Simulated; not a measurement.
Reaction (formal exchange of groups at a C–N bond): `NC1(F)CC1` + fluoromethane → `FCC1(F)CC1` + NH₃

Isolated molecules relaxed with PBE0-D4/def2-TZVP; ΔE leaves out vibrations. CBS: MP2 limit from def2 TZ/QZ plus the TZ coupled-cluster correction, frozen cores. This one scheme is used for every species. Functionals use def2-TZVPP. B3LYP here is the variant with VWN-RPA as its local correlation; programs differ in this. Each species was taken in one conformer, which may not be the lowest.

```json
{"level": "PBE-D4", "ΔE (kJ/mol)": "-7.9", "difference from CCSD(T)/CBS": "7.0"}
{"level": "PBE0-D4", "ΔE (kJ/mol)": "-9.1", "difference from CCSD(T)/CBS": "5.8"}
{"level": "B3LYP-D4", "ΔE (kJ/mol)": "-8.2", "difference from CCSD(T)/CBS": "6.7"}
{"level": "B2PLYP", "ΔE (kJ/mol)": "-9.3", "difference from CCSD(T)/CBS": "5.6"}
{"level": "r2SCAN", "ΔE (kJ/mol)": "-10.7", "difference from CCSD(T)/CBS": "4.2"}
{"level": "PBE0", "ΔE (kJ/mol)": "-7.8", "difference from CCSD(T)/CBS": "7.1"}
{"level": "B3LYP", "ΔE (kJ/mol)": "-6.1", "difference from CCSD(T)/CBS": "8.8"}
{"level": "HF/def2-TZVPP", "ΔE (kJ/mol)": "-7.2", "difference from CCSD(T)/CBS": "7.7"}
{"level": "MP2/def2-TZVPP", "ΔE (kJ/mol)": "-13.8", "difference from CCSD(T)/CBS": "1.1"}
{"level": "SCS-MP2/def2-TZVPP", "ΔE (kJ/mol)": "-12.4", "difference from CCSD(T)/CBS": "2.5"}
{"level": "CCSD/def2-TZVPP", "ΔE (kJ/mol)": "-13.6", "difference from CCSD(T)/CBS": "1.3"}
{"level": "CCSD(T)/def2-TZVPP", "ΔE (kJ/mol)": "-14.0", "difference from CCSD(T)/CBS": "0.9"}
{"level": "HF/def2-QZVPP", "ΔE (kJ/mol)": "-7.2", "difference from CCSD(T)/CBS": "7.7"}
{"level": "MP2/def2-QZVPP", "ΔE (kJ/mol)": "-14.3", "difference from CCSD(T)/CBS": "0.6"}
{"level": "SCS-MP2/def2-QZVPP", "ΔE (kJ/mol)": "-12.9", "difference from CCSD(T)/CBS": "2.0"}
{"level": "CCSD/CBS(def2)", "ΔE (kJ/mol)": "-14.5", "difference from CCSD(T)/CBS": "0.4"}
{"level": "CCSD(T)/CBS", "ΔE (kJ/mol)": "-14.9", "difference from CCSD(T)/CBS": "0"}
```

Largest T1 diagnostic among the species: 0.010.

In def2-TZVPP, CCSD(T) changes the Hartree–Fock value by −6.8 kJ/mol (the triples alone add −0.4 kJ/mol) and MP2 changes it by −6.6 kJ/mol.

CCSD(T)/CBS has its own doubt, a few kJ/mol and more with outer-core shells, so smaller differences from it don't rank the levels.

Wall times of runs on species here (4 to 12 atoms): PBE0-D4/def2-TZVPP single point (4 runs), 0.46 to 2.4 s each on 2 to 4 threads; PBE-D4/def2-TZVPP single point (4 runs), 0.7 to 2.3 s each on 2 to 4 threads; PBE0-D4/def2-TZVP vibrational analysis (2 runs), 7.5 s each on 2 threads; PBE0-D4/def2-TZVP relaxation (4 runs), 2.4 to 22 s each on 2 to 4 threads; MP2/def2-QZVPP single point (2 runs), 21 s each on 4 threads; CCSD(T)/def2-TZVPP single point (4 runs), 1.5 s to 3.7 min each on 2 to 4 threads. They ran on various AMD EPYC and Arm Neoverse processors (where recorded). Some hosts were shared, and the program was a development build.
